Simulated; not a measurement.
# Which isomer of C2H8Si gives these data?

These gas-phase data were calculated for one isomer of C2H8Si at B3LYP-D3(BJ)/def2-SVP (harmonic, unscaled wavenumbers; equilibrium rotational constants with average atomic masses):

```
rotational constants            : 23.31, 4.802, 4.405 GHz
all wavenumbers above 1500 cm⁻¹ : 3104, 3099, 3070, 3027, 3023, 2215, 2210, 2210
dipole moment                   : 0.87 D (PBE0/def2-TZVPD)
```

Candidates:

(1) `C[SiH2]C`, a singlet
(2) `CC[SiH3]`, a singlet

**Question.** Which candidate do the data belong to?

**Answer.** Candidate (2). 3 modes lie between 2000 and 2380 cm⁻¹, one for each Si–H bond, while (1) has 2.

The same quantities for all candidates:

```
     rotational constants (GHz)                     wavenumbers above 1500 cm⁻¹  dipole (D)  E above the lowest, B3LYP-D3(BJ)/def2-SVP (kcal/mol)
(1)         16.47, 5.829, 4.809  3123, 3123, 3119, 3118, 3029, 3029, 2201, 2197        0.76                                                   0.0
(2)         23.31, 4.802, 4.405  3104, 3099, 3070, 3027, 3023, 2215, 2210, 2210        0.87                                                  10.3
```

Harmonic stretches to hydrogen usually lie a few per cent above observed fundamentals. Programs: an electronic-structure code.

Cost: 6 timed runs behind this (inputs of 11 atoms) took 8.1 s to 2.6 min of wall time each (median 16 s), on 2 threads of Intel Xeon at 2.5 GHz (Skylake/Cascade Lake). Launch command: `dft run input.yaml --threads 2 --pin off --max-ram 4350MiB --events-out events.jsonl --progress --plain --runs-dir runs`. The hosts were shared, and the program was a development build.
